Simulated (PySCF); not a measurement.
B3LYP has the VWN-RPA correlation part, as in Gaussian. 

# C4H6, SMILES `C(#CC)C` (charge 0, multiplicity 1)

All values below come from PySCF 2.14.0 with B3LYP-D3(BJ)/def2-TZVP.

| Quantity | Value |
|---|---|
| HOMO | -6.91 eV |
| dipole moment | 0.00 D |
| HOMO–LUMO gap | 7.97 eV |
| LUMO | 1.06 eV |
| total energy | -4246.42 eV |
| cost | roughly 30 core-seconds |

Bonded distances (Å): C1–C2 1.456, C1–H5 1.092, C1–H6 1.092, C1–H7 1.092, C2–C3 1.201, C3–C4 1.456, C4–H8 1.092, C4–H9 1.092, C4–H10 1.092. Angles (°): C2–C1–H5 111.1, C2–C1–H6 111.1, C2–C1–H7 111.1, H5–C1–H6 107.8, H5–C1–H7 107.8, H6–C1–H7 107.8, C1–C2–C3 180.0, C2–C3–C4 180.0, C3–C4–H8 111.1, C3–C4–H9 111.1, C3–C4–H10 111.1, H8–C4–H9 107.8, H8–C4–H10 107.8, H9–C4–H10 107.8.
